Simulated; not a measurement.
We consider hcp Be, described by HSE06 (plane waves, PAW).

A relaxed, unreconstructed slab of the (11-20) face has 20 atoms, two equal faces of 13.977 Å² each and an energy of -1853.3904 eV. A bulk cell of 4 atoms with the same orientation and in-plane k mesh has -371.4427 eV. Energies are extrapolated to zero smearing.

Run with plane-wave cutoff 500 eV, 8×6×1 k mesh (along the axes of the cell as run), Fermi–Dirac smearing 0.1 eV, scalar-relativistic PAW data made under PBE.

Worked out: γ = (E_slab − N E_bulk per atom)/2A = [-1853.3904 − 20 × (-371.4427/4)]/(2 × 13.977) = 0.1368 eV/Å². With 16.022 J/m² per eV/Å² this is 2.19 J/m², or 1.91 eV per surface cell and face.

Note: exact exchange on metals is sensitive to the k mesh and can open a false gap; the run warned that the count of filled bands differs between k points; the run warned that its SCF threshold was loose for the stress; the run warned that its exchange threshold was loose for the stress.

The program is a first-principles code.
